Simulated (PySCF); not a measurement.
CHO2, charge +1, triplet, geometry from GFN2-xTB of the parent state (a higher spin typed on purpose: for a closed-shell molecule this is an excited state).

Input for PySCF:
```python
from pyscf import gto, scf, dft

mol = gto.Mole()
mol.atom = '''
    C    -0.006958    0.009851   -0.110372
    O    -0.023412   -0.021476    1.076341
    O     0.097713   -0.033874   -1.218766
    H    -0.552655    0.383700    1.801634
'''
mol.basis = '6-31g'
mol.charge = 1
mol.spin = 2
mol.verbose = 5
mol.build()

mf = dft.UKS(mol)
mf.xc = 'b3lyp'
mf.kernel()
```

Question: What does this run give for the number of basis functions, nuclear repulsion energy, <S^2>, total energy, Mulliken (on the basis functions themselves) charges in atom order, HOMO energy?

Answer: 
| Quantity | Value |
|---|---|
| number of basis functions | 29 |
| nuclear repulsion energy | 66.1525 Eh |
| <S^2> | 2.015 |
| total energy | -188.410935 Ha |
| Mulliken (on the basis functions themselves) charges in atom order | C1 0.56, O2 -0.19, O3 0.12, H4 0.51 |
| HOMO energy | -11.17 eV |

These values belong to the state on which the SCF converged, which isn't shown to be the lowest.
